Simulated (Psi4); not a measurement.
# H3O+ (oxonium) at wB97X-V/aug-cc-pVTZ

What is the vertical singlet–triplet gap of H3O+ (oxonium) at wB97X-V/aug-cc-pVTZ? 

Program for the calculation: Psi4 1.11.

### Step 1. The system as given

The species is H3O+ (4 atoms), meant as a singlet with charge +1. As SMILES, `[OH3+]`. Geometry: relaxed at PBE0-D4/def2-TZVP.

Bond lengths: O1–H2 0.978 Å, O1–H3 0.978 Å, O1–H4 0.978 Å. Angles: H2–O1–H3 113.0°, H2–O1–H4 113.0°, H3–O1–H4 113.0°.

### Step 2. A single-point energy at wB97X-V/aug-cc-pVTZ

The input, calc.dat:

```
memory 2200 mb

molecule {
  1 1
  O      0.181970    -0.056700    -0.052760
  H      0.219060     0.918440     0.015140
  H     -0.408890    -0.368290    -0.767380
  H      0.007860    -0.493450     0.805020
  symmetry c1
}

set {
  basis aug-cc-pVTZ
  puream true
  e_convergence 1e-09
  d_convergence 1e-08
  scf_type pk
  dft_radial_points 99
  dft_spherical_points 590
}

energy_value = energy("wb97x-v")
print_variables()
```

Launch:

```console
psi4 calc.dat calc.out -n 1
```

calc.out:

```text
[...]
  Running in c1 symmetry.
[...]
  Nuclear repulsion =   13.956307360664804
[...]
  Multiplicity = 1
[...]
  Nalpha       = 5
  Nbeta        = 5
[...]
    Number of basis functions: 115
[...]
   @RKS iter   1:   -76.65026146834430    8.51871e-02   3.50460e-03 DIIS/ADIIS
[...]
   @RKS iter   9:   -76.70807895525432   -8.45546e-12   2.24936e-09 DIIS
[...]
    Orbital Energies [Eh]
    ---------------------
    Doubly Occupied:
       1A    -19.652484     2A     -1.581593     3A     -1.052839
       4A     -1.052809     5A     -0.857211
[...]
  @RKS Final Energy:   -76.70807895525432
   => Energetics <=
    Nuclear Repulsion Energy =             13.9563073606648036
    One-Electron Energy =                -128.5484300885228208
    Two-Electron Energy =                  44.4374243106989582
    DFT Exchange-Correlation Energy =      -6.5961951012724160
    Empirical Dispersion Energy =           0.0000000000000000
    VV10 Nonlocal Energy =                  0.0428145631771480
    Total Energy =                        -76.7080789552543223
[...]
 Multipole Moments:
 ------------------------------------------------------------------------------------
     Multipole            Electronic (a.u.)      Nuclear  (a.u.)        Total (a.u.)
 ------------------------------------------------------------------------------------
 L = 1.  Multiply by 2.5417464519 to convert [e a0] to [Debye]
 Dipole X            :          0.0250413           -0.5737000           -0.5486587
 Dipole Y            :         -0.0077766            0.1787591            0.1709825
 Dipole Z            :         -0.0072843            0.1663531            0.1590689
 Magnitude           :                                                    0.5962921
[...]
```

Run time: 52 s. Hardware: 1 thread of AMD EPYC 7R43 (Zen 3), shared host; peak memory 0.92 GiB.

### Step 3. The triplet

The input, input.in:

```
memory 2200 MB

molecule molecule1 {
  1 3
  O
  H 1 0.978205
  H 1 0.978205 2 113.02582
  H 1 0.978188 2 113.01489 3 -129.94022
  units angstrom
  symmetry c1
}

set basis aug-cc-pVTZ
set reference uks
set puream true
set e_convergence 1e-09
set d_convergence 1e-08
set scf_type pk
set dft_radial_points 99
set dft_spherical_points 590
set maxiter 100

e = energy('wb97x-v')
```

Launch:

```console
psi4 -i input.in -o input.out -n 1
```

input.out:

```text
[...]
  Running in c1 symmetry.
[...]
  Nuclear repulsion =   13.956305618847713
[...]
  Multiplicity = 3
[...]
  Nalpha       = 6
  Nbeta        = 4
[...]
    Number of basis functions: 115
[...]
   @UKS iter   1:   -76.25573466311268    4.79714e-01   1.95273e-03 ADIIS/DIIS
[...]
   @UKS iter  10:   -76.29511564052616   -2.70148e-11   8.63964e-09 DIIS
[...]
   @S^2 Observed:                2.001286617E+00
[...]
    Orbital Energies [Eh]
    ---------------------
    Alpha Occupied:
       1A    -19.882845     2A     -1.781967     3A     -1.216707
       4A     -1.216681     5A     -1.122869     6A     -0.481643
    Alpha Virtual:
       7A     -0.183622     8A     -0.183617     9A     -0.109068
      10A     -0.077840    11A     -0.077828    12A     -0.077676
      13A     -0.025426    14A     -0.025422    15A     -0.001008
      16A     -0.000242    17A     -0.000235    18A      0.094408
      19A      0.140815    20A      0.140815    21A      0.145256
      22A      0.148373    23A      0.157923    24A      0.157928
      25A      0.249496    26A      0.249497    27A      0.319414
[...]
  @UKS Final Energy:   -76.29511564052616
   => Energetics <=
    Nuclear Repulsion Energy =             13.9563056188477130
    One-Electron Energy =                -126.5627291943206956
    Two-Electron Energy =                  42.7674895963449515
    DFT Exchange-Correlation Energy =      -6.4987076248937399
    Empirical Dispersion Energy =           0.0000000000000000
    VV10 Nonlocal Energy =                  0.0425259634956251
    Total Energy =                        -76.2951156405261486
[...]
 Multipole Moments:
 ------------------------------------------------------------------------------------
     Multipole            Electronic (a.u.)      Nuclear  (a.u.)        Total (a.u.)
 ------------------------------------------------------------------------------------
 L = 1.  Multiply by 2.5417464519 to convert [e a0] to [Debye]
 Dipole X            :          0.5004348           -0.5440757           -0.0436409
 Dipole Y            :         -0.2337157            0.2540071            0.0202914
 Dipole Z            :         -0.1545726            0.1679938            0.0134212
 Magnitude           :                                                    0.0499640
[...]
```

It took 62 s on 1 thread of AMD EPYC 7R43 (Zen 3), shared host; peak memory 0.93 GiB.

### Step 4. Outcome

At wB97X-V/aug-cc-pVTZ:

```
                                        quantity         value
                           singlet: total energy  -76.70808 Eh
                            singlet: HOMO energy     -23.33 eV
                            singlet: LUMO energy      -5.30 eV
                          singlet: HOMO–LUMO gap      18.02 eV
                           triplet: total energy  -76.29512 Eh
     triplet: HOMO energy (highest over α and β)     -13.11 eV
                                   triplet: ⟨S²⟩         2.001
vertical energy of the triplet above the singlet     11.237 eV
```

**Reading.** At this shape the triplet lies 11.24 eV (1084 kJ/mol) above the singlet.
